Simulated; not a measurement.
Debugging a geometry optimisation of C2H4O, SMILES CC=O (the Python package of the program (0.2.0)).

Contents of `c2h4o.xyz`:
```text
7

C    -0.50802    0.32810   -0.22829
C     0.67316   -0.41970    0.31250
O     1.20821   -1.34180   -0.23389
H    -1.34699   -0.35989   -0.32559
H    -0.27669    0.69039   -1.22875
H    -0.78906    1.15823    0.41087
H     1.03939   -0.05533    1.29315
```

`opt_c2h4o.py`
```python
"""Minimum-energy structure of C2H4O."""

import itertools

import dft as az
from ase.data import atomic_numbers, covalent_radii
import numpy as np

params = {
    "basis": "6-31G*",
    "functional": "PBE0",
    "net_charge": 0.5,
}

c2h4o = az.Crystal.molecule_from_extxyz("c2h4o.xyz")

job = (
    c2h4o.calculation()
    .basis(gaussian=params["basis"])
    .functional(params["functional"])
    .charge(params["net_charge"])
)
symbols = [site.symbol for site in c2h4o.cartesian_sites]
start = np.array([site.position_ang for site in c2h4o.cartesian_sites], dtype=float)
summary = job.relax(force_tolerance=0.01, max_steps=30).run(threads=1, pin="off").report
end = np.array(summary["positions_ang"])

print(f"E = {summary['free_energy_ev']:.6f} eV = {summary['free_energy_ev'] / 27.211386246:.7f} Ha")
print("converged:", summary["converged"], " doubts:", summary["published_state_doubts"] or "none")

# pairs closer than 1.2 times the sum of covalent radii, before or after
radius = [covalent_radii[atomic_numbers[s]] for s in symbols]
span = lambda where, i, j: np.linalg.norm(where[i] - where[j])
bonded = [(i, j) for i, j in itertools.combinations(range(len(symbols)), 2) if min(span(start, i, j), span(end, i, j)) < 1.2 * (radius[i] + radius[j])]
print("pair        before    after (A)")
for i, j in bonded:
    print(f"{symbols[i]}{i}-{symbols[j]}{j}".ljust(10), f"{span(start, i, j):8.4f} {span(end, i, j):8.4f}")
with open("c2h4o_opt.xyz", "w") as handle:
    handle.write(f"{len(symbols)}\nrelaxed C2H4O\n")
    handle.writelines(f"{s:2s} {x:11.6f} {y:11.6f} {z:11.6f}\n" for s, (x, y, z) in zip(symbols, end))
```

`python opt_c2h4o.py` gives:
```text
Traceback (most recent call last):
  File "opt_c2h4o.py", line 25, in <module>
    summary = job.relax(force_tolerance=0.01, max_steps=30).run(threads=1, pin="off").report
              ~~~~~~~~~~~~~~~~~~~~~~~~~~~~~~~~~~~~~~~~~~~~~~~~~^^^^^^^^^^^^^^^^^^^^^^
  ...
dft.RefusalError: invalid value for `total_charge`: a molecule in open space takes a whole number
```
(Library frames cut from the traceback.)

Find the fault and give the corrected script.

The fault: a molecule's charge must be whole. The cap on steps that the faulty run carried goes too. Mended:

The script, `opt_c2h4o.py`:
```python
"""Minimum-energy structure of C2H4O."""

import itertools

import dft as az
from ase.data import atomic_numbers, covalent_radii
import numpy as np

params = {
    "basis": "6-31G*",
    "functional": "PBE0",
}

c2h4o = az.Crystal.molecule_from_extxyz("c2h4o.xyz")

job = (
    c2h4o.calculation()
    .basis(gaussian=params["basis"])
    .functional(params["functional"])
)
symbols = [site.symbol for site in c2h4o.cartesian_sites]
start = np.array([site.position_ang for site in c2h4o.cartesian_sites], dtype=float)
summary = job.relax(force_tolerance=0.01).run(threads=1, pin="off").report
end = np.array(summary["positions_ang"])

print(f"E = {summary['free_energy_ev']:.6f} eV = {summary['free_energy_ev'] / 27.211386246:.7f} Ha")
print("converged:", summary["converged"], " doubts:", summary["published_state_doubts"] or "none")

# pairs closer than 1.2 times the sum of covalent radii, before or after
radius = [covalent_radii[atomic_numbers[s]] for s in symbols]
span = lambda where, i, j: np.linalg.norm(where[i] - where[j])
bonded = [(i, j) for i, j in itertools.combinations(range(len(symbols)), 2) if min(span(start, i, j), span(end, i, j)) < 1.2 * (radius[i] + radius[j])]
print("pair        before    after (A)")
for i, j in bonded:
    print(f"{symbols[i]}{i}-{symbols[j]}{j}".ljust(10), f"{span(start, i, j):8.4f} {span(end, i, j):8.4f}")
with open("c2h4o_opt.xyz", "w") as handle:
    handle.write(f"{len(symbols)}\nrelaxed C2H4O\n")
    handle.writelines(f"{s:2s} {x:11.6f} {y:11.6f} {z:11.6f}\n" for s, (x, y, z) in zip(symbols, end))
```

With that change:

```console
$ python opt_c2h4o.py
E = -4181.003464 eV = -153.6490433 Ha
converged: True  doubts: none
pair        before    after (A)
C0-C1        1.4989   1.5009
C0-H3        1.0893   1.0974
C0-H4        1.0889   1.0919
C0-H5        1.0847   1.0973
C1-O2        1.1980   1.2067
C1-H6        1.1084   1.1136
```

File `c2h4o_opt.xyz` afterwards:
```text
7
relaxed C2H4O
C    -0.503008    0.320188   -0.252211
C     0.672432   -0.424750    0.310098
O     1.562629   -0.901419   -0.350636
H    -1.434580   -0.182195    0.037727
H    -0.433265    0.377631   -1.340406
H    -0.544133    1.329715    0.175789
H     0.679924   -0.519169    1.419638
```

Notes:
- Total energies depend on the basis set; only differences at equal settings carry meaning.
- The end point is the stationary point reached from this start; no frequency run checks that it is a minimum, and the basis set is modest.
- Hardware and time: 24 s on 1 thread of Arm Neoverse V1, on a shared host, peak memory 0.18 GiB.
